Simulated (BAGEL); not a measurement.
# C3H6Cl2 (1,3-dichloropropane): HF/6-31G(d) (density fitting with cc-pvqz-jkfit, spherical functions)

Aim: the vertical ionisation energy of C3H6Cl2 (1,3-dichloropropane) at HF/6-31G* (density fitting with cc-pvqz-jkfit, spherical functions), from 2 runs. 

Program for the calculation: BAGEL 1.2.2.

1 further run of the same task is left out (set aside as unsound or not needed).

**1. The system as given**

C3H6Cl2: 11 atoms, total charge 0, spin state singlet. SMILES: `ClCCCCl`. Geometry: relaxed at PBE0-D4/def2-TZVP. This is one conformer, not always the lowest.

Bond lengths: Cl1–C2 1.782 Å, C2–C3 1.511 Å, C3–C4 1.512 Å, C4–Cl5 1.788 Å, C2–H6 1.091 Å, C2–H7 1.088 Å, C3–H8 1.095 Å, C3–H9 1.093 Å, C4–H10 1.089 Å, C4–H11 1.091 Å. Some angles: Cl1–C2–C3 110.9°, C2–C3–C4 112.7°, C3–C4–Cl5 112.2°, Cl1–C2–H6 106.8°, Cl1–C2–H7 107.0°, C3–C2–H6 111.5°, C3–C2–H7 111.5°, C2–C3–H8 109.3°, C2–C3–H9 109.8°, C4–C3–H8 107.8°.

**2. A single-point energy at HF/6-31G(d) (density fitting with cc-pvqz-jkfit, spherical functions)**

Contents of job.json:

```json
{ "bagel" : [

{
  "title" : "molecule",
  "basis" : "6-31gs.json",
  "df_basis" : "cc-pvqz-jkfit",
  "angstrom" : true,
  "geometry" : [
    { "atom" : "Cl", "xyz" : [       1.409440,       2.385630,      -0.286530 ] },
    { "atom" : "C", "xyz" : [       0.396080,       1.097460,       0.411850 ] },
    { "atom" : "C", "xyz" : [       0.275030,      -0.070130,      -0.540150 ] },
    { "atom" : "C", "xyz" : [      -0.537080,      -1.209850,       0.032600 ] },
    { "atom" : "Cl", "xyz" : [      -2.241360,      -0.750950,       0.315810 ] },
    { "atom" : "H", "xyz" : [       0.865770,       0.800630,       1.350320 ] },
    { "atom" : "H", "xyz" : [      -0.575420,       1.538000,       0.628070 ] },
    { "atom" : "H", "xyz" : [       1.274320,      -0.454510,      -0.770290 ] },
    { "atom" : "H", "xyz" : [      -0.166220,       0.264800,      -1.481860 ] },
    { "atom" : "H", "xyz" : [      -0.556360,      -2.055620,      -0.652790 ] },
    { "atom" : "H", "xyz" : [      -0.144200,      -1.545460,       0.992980 ] }
  ]
},

{
  "title" : "hf"
},

{
  "title" : "print",
  "file" : "orbitals.molden",
  "orbitals" : true
}

]}
```

The basis set 6-31G* is read from a file made from the Basis Set Exchange's data (not shown).

Started as:

```
$ BAGEL_NUM_THREADS=1 BAGEL job.json > job.out
```

Standard output:

```text
* using 1 threads per process

  ===============================================================
  ===============================================================

  *** Geometry ***

  { "atom" : "Cl", "xyz" : [      2.663456,      4.508187,     -0.541463 ] },
  { "atom" : "C", "xyz" : [      0.748483,      2.073899,      0.778284 ] },
  { "atom" : "C", "xyz" : [      0.519731,     -0.132526,     -1.020736 ] },
  { "atom" : "C", "xyz" : [     -1.014934,     -2.286285,      0.061605 ] },
  { "atom" : "Cl", "xyz" : [     -4.235557,     -1.419090,      0.596794 ] },
  { "atom" : "H", "xyz" : [      1.636068,      1.512971,      2.551735 ] },
  { "atom" : "H", "xyz" : [     -1.087386,      2.906399,      1.186880 ] },
  { "atom" : "H", "xyz" : [      2.408116,     -0.858899,     -1.455637 ] },
  { "atom" : "H", "xyz" : [     -0.314110,      0.500399,     -2.800310 ] },
  { "atom" : "H", "xyz" : [     -1.051368,     -3.884559,     -1.233594 ] },
  { "atom" : "H", "xyz" : [     -0.272499,     -2.920496,      1.876460 ] },

  Number of auxiliary basis functions:      920

  Since a DF basis is specified, we compute 2- and 3-index integrals:
    o Being stored without compression. Storage requirement is 0.060 GB

  Number of basis functions:       90
  Number of electrons      :       58

    * METHOD: MOLECULE                             1.11

  *** RHF ***

  === Nuclear Repulsion ===
   267.6069593409

      * DIIS with orbital gradients will be used.

  === RHF iteration (6-31gs.json) ===
      0      -1035.97938203          0.00992848           0.17
      1      -1036.05551222          0.00273362           0.17
      2      -1036.06134632          0.00096049           0.16
      3      -1036.06210307          0.00016543           0.16
      4      -1036.06212934          0.00005126           0.17
      5      -1036.06213317          0.00001615           0.15
      6      -1036.06213354          0.00000496           0.15
      7      -1036.06213358          0.00000136           0.15
      8      -1036.06213358          0.00000037           0.16
      9      -1036.06213358          0.00000011           0.16
     10      -1036.06213358          0.00000004           0.17
     11      -1036.06213358          0.00000001           0.16
     12      -1036.06213358          0.00000000           0.16
    * SCF iteration converged.

    * Permanent dipole moment:
           (   -0.342938,     0.846725,    -0.118533) a.u.

    * METHOD: HF                                   2.37

    * METHOD: PRINT                                0.01

  ===============================================================
```

Run time: 3.9 s. Hardware: 1 thread of Intel Xeon 6975P-C (Granite Rapids), shared host; peak memory 0.23 GiB.

**3. The doublet cation, same level**

Contents of hf.json:

```json
{ "bagel": [

{
  "title": "molecule",
  "basis": "6-31gs.json",
  "df_basis": "cc-pvqz-jkfit",
  "angstrom": true,
  "geometry": [
    { "atom": "Cl", "xyz": [    1.409440,    2.385630,   -0.286530 ] },
    { "atom": "C", "xyz": [    0.396080,    1.097460,    0.411850 ] },
    { "atom": "C", "xyz": [    0.275030,   -0.070130,   -0.540150 ] },
    { "atom": "C", "xyz": [   -0.537080,   -1.209850,    0.032600 ] },
    { "atom": "Cl", "xyz": [   -2.241360,   -0.750950,    0.315810 ] },
    { "atom": "H", "xyz": [    0.865770,    0.800630,    1.350320 ] },
    { "atom": "H", "xyz": [   -0.575420,    1.538000,    0.628070 ] },
    { "atom": "H", "xyz": [    1.274320,   -0.454510,   -0.770290 ] },
    { "atom": "H", "xyz": [   -0.166220,    0.264800,   -1.481860 ] },
    { "atom": "H", "xyz": [   -0.556360,   -2.055620,   -0.652790 ] },
    { "atom": "H", "xyz": [   -0.144200,   -1.545460,    0.992980 ] }
  ]
},
{
  "title": "uhf",
  "charge": 1,
  "nopen": 1
},
{
  "title": "print",
  "file": "orbitals.molden",
  "orbitals": true
}

]}
```

The basis set 6-31G* is read from a file made from the Basis Set Exchange's data (not shown).

Started as:

```
$ BAGEL_NUM_THREADS=1 BAGEL hf.json > hf.out
```

Standard output:

```text
* using 1 threads per process

  ===============================================================
  ===============================================================

  *** Geometry ***

  { "atom" : "Cl", "xyz" : [      2.663456,      4.508187,     -0.541463 ] },
  { "atom" : "C", "xyz" : [      0.748483,      2.073899,      0.778284 ] },
  { "atom" : "C", "xyz" : [      0.519731,     -0.132526,     -1.020736 ] },
  { "atom" : "C", "xyz" : [     -1.014934,     -2.286285,      0.061605 ] },
  { "atom" : "Cl", "xyz" : [     -4.235557,     -1.419090,      0.596794 ] },
  { "atom" : "H", "xyz" : [      1.636068,      1.512971,      2.551735 ] },
  { "atom" : "H", "xyz" : [     -1.087386,      2.906399,      1.186880 ] },
  { "atom" : "H", "xyz" : [      2.408116,     -0.858899,     -1.455637 ] },
  { "atom" : "H", "xyz" : [     -0.314110,      0.500399,     -2.800310 ] },
  { "atom" : "H", "xyz" : [     -1.051368,     -3.884559,     -1.233594 ] },
  { "atom" : "H", "xyz" : [     -0.272499,     -2.920496,      1.876460 ] },

  Number of auxiliary basis functions:      920

  Since a DF basis is specified, we compute 2- and 3-index integrals:
    o Being stored without compression. Storage requirement is 0.060 GB

  Number of basis functions:       90
  Number of electrons      :       58

    * METHOD: MOLECULE                             1.32

  *** Open-shell HF ***

  === Nuclear Repulsion ===
   267.6069593409

      * DIIS with orbital gradients will be used.

  === UHF iteration (6-31gs.json) ===
      0      -1035.55437158          0.02003289           0.53
      1      -1035.63877604          0.00796066           0.34
      2      -1035.65104485          0.00378137           0.34
      3      -1035.65540860          0.00152948           0.34
      4      -1035.65764175          0.00078705           0.35
      5      -1035.65915375          0.00085682           0.34
      6      -1035.65965140          0.00089900           0.34
      7      -1035.65839378          0.00059207           0.35
      8      -1035.65882764          0.00039711           0.48
      9      -1035.65874587          0.00020582           0.43
     10      -1035.65890293          0.00014987           0.48
     11      -1035.65903123          0.00015396           0.40
     12      -1035.65910685          0.00011919           0.34
     13      -1035.65927879          0.00010348           0.35
     14      -1035.65944338          0.00009121           0.50
     15      -1035.65962800          0.00008384           0.50
     16      -1035.65974338          0.00006084           0.34
     17      -1035.65982575          0.00007039           0.34
     18      -1035.65985695          0.00015413           0.35
     19      -1035.65988221          0.00013059           0.35
     20      -1035.65988769          0.00010146           0.35
     21      -1035.65989408          0.00008083           0.34
     22      -1035.65990054          0.00007989           0.34
     23      -1035.65990754          0.00006268           0.35
     24      -1035.65991272          0.00006331           0.36
     25      -1035.65991118          0.00005579           0.36
     26      -1035.65991447          0.00007714           0.35
     27      -1035.65991031          0.00005351           0.35
     28      -1035.65990917          0.00005273           0.42
     29      -1035.65990188          0.00003538           0.49
     30      -1035.65989413          0.00002764           0.50
     31      -1035.65989219          0.00003038           0.50
     32      -1035.65988764          0.00002680           0.52
     33      -1035.65988609          0.00002807           0.51
     34      -1035.65988808          0.00002888           0.51
     35      -1035.65988882          0.00002995           0.40
     36      -1035.65989646          0.00002779           0.38
     37      -1035.65990560          0.00001815           0.37
     38      -1035.65990895          0.00001442           0.37
     39      -1035.65991041          0.00001675           0.37
     40      -1035.65991010          0.00001342           0.37
     41      -1035.65991072          0.00002468           0.39
     42      -1035.65991069          0.00002424           0.51
     43      -1035.65990941          0.00000941           0.51
     44      -1035.65990876          0.00000765           0.52
     45      -1035.65990844          0.00000682           0.51
     46      -1035.65990835          0.00000622           0.52
     47      -1035.65990947          0.00000495           0.51
     48      -1035.65990943          0.00000474           0.50
     49      -1035.65990953          0.00000461           0.51
     50      -1035.65990960          0.00000497           0.51
     51      -1035.65990969          0.00000369           0.38
     52      -1035.65990975          0.00000395           0.38
     53      -1035.65990999          0.00000307           0.38
     54      -1035.65991009          0.00000225           0.53
     55      -1035.65991011          0.00000214           0.50
     56      -1035.65991021          0.00000211           0.37
     57      -1035.65991028          0.00000109           0.42
     58      -1035.65991029          0.00000077           0.46
     59      -1035.65991030          0.00000054           0.55
     60      -1035.65991031          0.00000029           0.53
     61      -1035.65991031          0.00000019           0.55
     62      -1035.65991031          0.00000018           0.46
     63      -1035.65991031          0.00000016           0.38
     64      -1035.65991031          0.00000016           0.44
     65      -1035.65991031          0.00000016           0.36
     66      -1035.65991031          0.00000017           0.51
     67      -1035.65991031          0.00000013           0.50
     68      -1035.65991031          0.00000008           0.43
     69      -1035.65991031          0.00000004           0.48
     70      -1035.65991031          0.00000002           0.52
     71      -1035.65991031          0.00000001           0.37
     72      -1035.65991031          0.00000001           0.38
    * SCF iteration converged.

    * S^2 (UHF) is 0.7672

    * Permanent dipole moment:
           (   -0.150441,     0.755768,    -0.133371) a.u.

    * METHOD: UHF                                 31.62

    * METHOD: PRINT                                0.01

  ===============================================================
```

Run time: 34 s. Hardware: 1 thread of Intel Xeon 6975P-C (Granite Rapids), shared host; peak memory 0.23 GiB.

**4. Results**

Level: HF/6-31G* (density fitting with cc-pvqz-jkfit, spherical functions).

```
                                          quantity           value
                     singlet C3H6Cl2: total energy  -1036.06213 Eh
                    singlet C3H6Cl2: dipole moment          2.34 D
                      singlet C3H6Cl2: HOMO energy       -11.65 eV
                      singlet C3H6Cl2: LUMO energy         4.91 eV
                    singlet C3H6Cl2: HOMO–LUMO gap        16.56 eV
                      doublet cation: total energy  -1035.65991 Eh
                              doublet cation: ⟨S²⟩           0.767
vertical ionisation energy (to the doublet cation)       10.945 eV
```

The vertical ionisation energy comes to 10.95 eV (1056 kJ/mol). −ε(HOMO) before ionisation, 11.65 eV, is 0.70 eV above this ionisation energy.
